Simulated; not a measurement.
C6H4: structure from calculated spectroscopic constants

These gas-phase data were calculated for one isomer of C6H4 at B3LYP-D3(BJ)/def2-SVP (harmonic, unscaled wavenumbers; equilibrium rotational constants with average atomic masses):

* rotational constants: 46.87, 1.44, 1.397 GHz
* all wavenumbers above 1500 cm⁻¹: 3470, 3470, 3162, 3156, 2217, 2193, 1660

Candidates:

(1) `C#C/C=C/C#C`, a singlet
(2) `C#CC#CC=C`, a singlet
(3) `C#C/C=C\C#C`, a singlet
(4) `C1=CC2=CC2=C1`, a singlet

**Question.** Which structure fits? Where the bands don't settle it, estimate the moments of inertia from typical bond lengths.

**Answer.** Candidate (1). The band at 3470 cm⁻¹ lies where the ≡C–H stretch is expected; (4) has no mode between 3300 and 3560 cm⁻¹. 2 modes lie between 3300 and 3560 cm⁻¹, one for each ≡C–H bond, while (2) has 1. The rotational constants decide the rest: (3) would give 7.114, 2.506, 1.853 GHz.

The same quantities for all candidates:

```tsv
	rotational constants (GHz)	wavenumbers above 1500 cm⁻¹	E above the lowest, B3LYP-D3(BJ)/def2-SVP (kcal/mol)
(1)	46.87, 1.44, 1.397	3470, 3470, 3162, 3156, 2217, 2193, 1660	7.7
(2)	40.75, 1.35, 1.307	3471, 3255, 3152, 3136, 2317, 2163, 1671	2.1
(3)	7.114, 2.506, 1.853	3471, 3471, 3171, 3156, 2216, 2197, 1646	8.0
(4)	8.777, 4.984, 3.179	3220, 3215, 3170, 3170, 1855, 1582	0.0
```

Harmonic stretches to hydrogen usually lie a few per cent above observed fundamentals. Programs: an electronic-structure code.

Time and hardware: 8 timed runs behind this (inputs of 10 atoms) took 23 s to 4.5 min of wall time each (median 2.3 min), on 2 threads of Intel Xeon at 2.5 GHz (Skylake/Cascade Lake). Launch command: `dft run input.yaml --threads 2 --pin off --max-ram 4350MiB --events-out events.jsonl --progress --plain --runs-dir runs`. The hosts were shared with other jobs. The program was a development build.
